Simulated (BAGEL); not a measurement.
**B3LYP/6-31G(d) (density fitting with qzvpp-jkfit, spherical functions) run of C3H4NS+ (SMILES CS[c+]1cn1)**

Aim: the energy change on altering one bond length of C3H4NS+ at B3LYP/6-31G* (density fitting with qzvpp-jkfit, spherical functions), from 2 runs. 

Program for the calculation: BAGEL 1.2.2.

2 further runs of the same task are left out: 2 that didn't finish.

### Step 1. Starting point

The species is C3H4NS+ (9 atoms), meant as a singlet with charge +1. As SMILES, `CS[c+]1cn1`. The shape is that of a GFN2-xTB optimisation. This is one conformer, not always the lowest.

Bond lengths: C1–S2 1.814 Å, S2–C3 1.620 Å, C3–C4 1.398 Å, C3–N5 1.405 Å, C4–N5 1.288 Å, C1–H6 1.085 Å, C1–H7 1.087 Å, C1–H8 1.087 Å, C4–H9 1.068 Å. Some angles: C1–S2–C3 101.9°, S2–C3–C4 158.0°, S2–C3–N5 147.2°, C4–C3–N5 54.7°, C3–C4–N5 62.9°, C3–N5–C4 62.4°, S2–C1–H6 110.5°, S2–C1–H7 106.9°, S2–C1–H8 109.0°, C3–C4–H9 151.6°.

### Step 2. The energy at B3LYP/6-31G(d) (density fitting with qzvpp-jkfit, spherical functions)

Input file job.json:

```json
{ "bagel": [

{
  "title": "molecule",
  "basis": "6-31gs.json",
  "df_basis": "qzvpp-jkfit",
  "angstrom": "true",
  "geometry": [
    { "atom": "C", "xyz": [       1.694570,       0.149120,       0.197350 ] },
    { "atom": "S", "xyz": [       0.270580,      -0.355140,       1.201770 ] },
    { "atom": "C", "xyz": [      -0.954490,      -0.179820,       0.157030 ] },
    { "atom": "C", "xyz": [      -2.272990,      -0.185580,      -0.307680 ] },
    { "atom": "N", "xyz": [      -1.362100,       0.204970,      -1.130790 ] },
    { "atom": "H", "xyz": [       1.402320,       0.905030,      -0.524710 ] },
    { "atom": "H", "xyz": [       2.439970,       0.546990,       0.881930 ] },
    { "atom": "H", "xyz": [       2.099430,      -0.724940,      -0.307160 ] },
    { "atom": "H", "xyz": [      -3.317290,      -0.360610,      -0.167730 ] }
  ]
},

{
  "title": "ks",
  "xc_func": "b3lyp",
  "charge": 1
},

{
  "title": "print",
  "file": "orbitals.molden",
  "orbitals": "true"
}

]}
```

The basis set 6-31G* is read from a file made from the Basis Set Exchange's data (not shown).

On the command line:

```console
$ BAGEL_NUM_THREADS=1 BAGEL job.json > job.out
```

Log:

```text
* using 1 threads per process

  ===============================================================
  ===============================================================

  *** Geometry ***

  { "atom" : "C", "xyz" : [      3.202273,      0.281796,      0.372937 ] },
  { "atom" : "S", "xyz" : [      0.511322,     -0.671117,      2.271016 ] },
  { "atom" : "C", "xyz" : [     -1.803725,     -0.339811,      0.296744 ] },
  { "atom" : "C", "xyz" : [     -4.295329,     -0.350695,     -0.581431 ] },
  { "atom" : "N", "xyz" : [     -2.573996,      0.387337,     -2.136883 ] },
  { "atom" : "H", "xyz" : [      2.650001,      1.710259,     -0.991558 ] },
  { "atom" : "H", "xyz" : [      4.610875,      1.033661,      1.666606 ] },
  { "atom" : "H", "xyz" : [      3.967348,     -1.369938,     -0.580448 ] },
  { "atom" : "H", "xyz" : [     -6.268770,     -0.681454,     -0.316964 ] },

  Number of auxiliary basis functions:      502

  Since a DF basis is specified, we compute 2- and 3-index integrals:
    o Being stored without compression. Storage requirement is 0.027 GB

  Number of basis functions:       82
  Number of electrons      :       45

    * METHOD: MOLECULE                             0.21

  *** Kohn-Sham DFT ***

    * Removing 17295 points whose weight is below 1.00e-10
    * Grid points: 116859

  === Nuclear Repulsion ===
   199.9454215228

       - DIIS with orbital gradients will be used.

  === KS iteration (b3lyp / 6-31gs.json) ===
      0       -522.40417202          0.14108759           0.33
      1       -514.22965969          0.17975113           0.46
      2       -501.37028444          0.16713811           0.32
      3       -528.65220808          0.19355952           0.34
      4       -554.76617794          0.11417095           0.33
      5       -563.94679273          0.08071027           0.31
      6       -569.03154656          0.02311626           0.31
      7       -568.98237201          0.02314538           0.32
      8       -569.18264037          0.01365542           0.31
      9       -569.28322684          0.00226158           0.33
     10       -569.28517300          0.00150854           0.31
     11       -569.28635416          0.00032415           0.32
     12       -569.28640744          0.00006275           0.31
     13       -569.28640947          0.00001533           0.31
     14       -569.28640956          0.00000993           0.32
     15       -569.28640961          0.00000427           0.32
     16       -569.28640962          0.00000085           0.31
     17       -569.28640962          0.00000042           0.31
     18       -569.28640962          0.00000014           0.31
     19       -569.28640962          0.00000003           0.31
     20       -569.28640962          0.00000002           0.31
     21       -569.28640962          0.00000000           0.32
    * SCF iteration converged.

    * Permanent dipole moment:
           (    0.662752,     0.124883,    -0.101618) a.u.

    * METHOD: KS                                   7.67

    * METHOD: PRINT                                0.01

  ===============================================================
```

Run time: 8.4 s. Hardware: 1 thread of Intel Xeon 6975P-C (Granite Rapids), shared host; peak memory 0.46 GiB.

### Step 3. The distorted shape

Input file input.json:

```json
{ "bagel": [

{
  "title": "molecule",
  "basis": "6-31gs.json",
  "df_basis": "qzvpp-jkfit",
  "angstrom": true,
  "geometry": [
    { "atom": "C", "xyz": [    1.098270,   -0.169165,   -0.350295 ] },
    { "atom": "S", "xyz": [   -0.325720,   -0.673425,    0.654125 ] },
    { "atom": "C", "xyz": [   -1.550790,   -0.498105,   -0.390615 ] },
    { "atom": "C", "xyz": [   -2.869290,   -0.503865,   -0.855325 ] },
    { "atom": "N", "xyz": [   -1.958400,   -0.113315,   -1.678435 ] },
    { "atom": "H", "xyz": [    0.806020,    0.586745,   -1.072355 ] },
    { "atom": "H", "xyz": [    2.439970,    0.546990,    0.881930 ] },
    { "atom": "H", "xyz": [    1.503130,   -1.043225,   -0.854805 ] },
    { "atom": "H", "xyz": [   -3.913590,   -0.678895,   -0.715375 ] }
  ]
},
{
  "title": "ks",
  "xc_func": "b3lyp",
  "charge": 1
},
{
  "title": "print",
  "file": "orbitals.molden",
  "orbitals": true
}

]}
```

The basis set 6-31G* is read from a file made from the Basis Set Exchange's data (not shown).

On the command line:

```console
$ BAGEL_NUM_THREADS=1 BAGEL input.json > input.out
```

Log:

```text
* using 1 threads per process

  ===============================================================
  ===============================================================

  *** Geometry ***

  { "atom" : "C", "xyz" : [      2.075430,     -0.319676,     -0.661962 ] },
  { "atom" : "S", "xyz" : [     -0.615522,     -1.272589,      1.236117 ] },
  { "atom" : "C", "xyz" : [     -2.930568,     -0.941282,     -0.738155 ] },
  { "atom" : "C", "xyz" : [     -5.422172,     -0.952167,     -1.616330 ] },
  { "atom" : "N", "xyz" : [     -3.700840,     -0.214134,     -3.171782 ] },
  { "atom" : "H", "xyz" : [      1.523157,      1.108787,     -2.026457 ] },
  { "atom" : "H", "xyz" : [      4.610875,      1.033661,      1.666606 ] },
  { "atom" : "H", "xyz" : [      2.840504,     -1.971410,     -1.615347 ] },
  { "atom" : "H", "xyz" : [     -7.395613,     -1.282926,     -1.351863 ] },

  Number of auxiliary basis functions:      502

  Since a DF basis is specified, we compute 2- and 3-index integrals:
    o Being stored without compression. Storage requirement is 0.027 GB

  Number of basis functions:       82
  Number of electrons      :       45

    * METHOD: MOLECULE                             0.25

  *** Kohn-Sham DFT ***

    * Removing 16484 points whose weight is below 1.00e-10
    * Grid points: 117670

  === Nuclear Repulsion ===
   197.2978895283

       - DIIS with orbital gradients will be used.

  === KS iteration (b3lyp / 6-31gs.json) ===
      0       -522.90280635          0.13823518           0.36
      1       -515.65896607          0.17786131           0.38
      2       -501.91658960          0.16690072           0.32
      3       -528.99304725          0.19173172           0.31
      4       -555.52903275          0.11205391           0.32
      5       -564.02206055          0.07961953           0.33
      6       -568.91304927          0.02248014           0.36
      7       -568.84878213          0.02290630           0.34
      8       -569.05456667          0.01351436           0.34
      9       -569.15324960          0.00263575           0.33
     10       -569.15420718          0.00209305           0.32
     11       -569.15704966          0.00040398           0.32
     12       -569.15710311          0.00031185           0.31
     13       -569.15715221          0.00003818           0.32
     14       -569.15715269          0.00002958           0.32
     15       -569.15715309          0.00001704           0.32
     16       -569.15715316          0.00001068           0.32
     17       -569.15715321          0.00000550           0.32
     18       -569.15715322          0.00000391           0.32
     19       -569.15715323          0.00000111           0.33
     20       -569.15715323          0.00000038           0.33
     21       -569.15715323          0.00000025           0.33
     22       -569.15715323          0.00000024           0.32
     23       -569.15715323          0.00000013           0.32
     24       -569.15715323          0.00000005           0.32
     25       -569.15715323          0.00000004           0.32
     26       -569.15715323          0.00000001           0.32
    * SCF iteration converged.

    * Permanent dipole moment:
           (    0.621006,     0.104719,    -0.128314) a.u.

    * METHOD: KS                                   9.51

    * METHOD: PRINT                                0.01

  ===============================================================
```

Wall time 10 s (1 thread of Intel Xeon 6975P-C (Granite Rapids), shared host); peak memory 0.46 GiB.

### Step 4. Outcome

Level: B3LYP/6-31G* (density fitting with qzvpp-jkfit, spherical functions).

```
                                                         quantity          value
                                        first shape: total energy  -569.28641 Eh
                                         first shape: HOMO energy      -13.85 eV
                                         first shape: LUMO energy       -7.80 eV
                                       first shape: HOMO–LUMO gap        6.05 eV
                                    distorted shape: total energy  -569.15715 Eh
                                     distorted shape: HOMO energy      -13.01 eV
                                     distorted shape: LUMO energy       -7.81 eV
                                   distorted shape: HOMO–LUMO gap        5.20 eV
energy change with the C1–H7 bond stretched from 1.087 to 1.957 Å       3.517 eV
```

What this shows: With the C1–H7 bond stretched from 1.087 to 1.957 Å the energy rises by 3.52 eV (339 kJ/mol). The first shape isn't relaxed at this level, so the change isn't measured from a minimum.
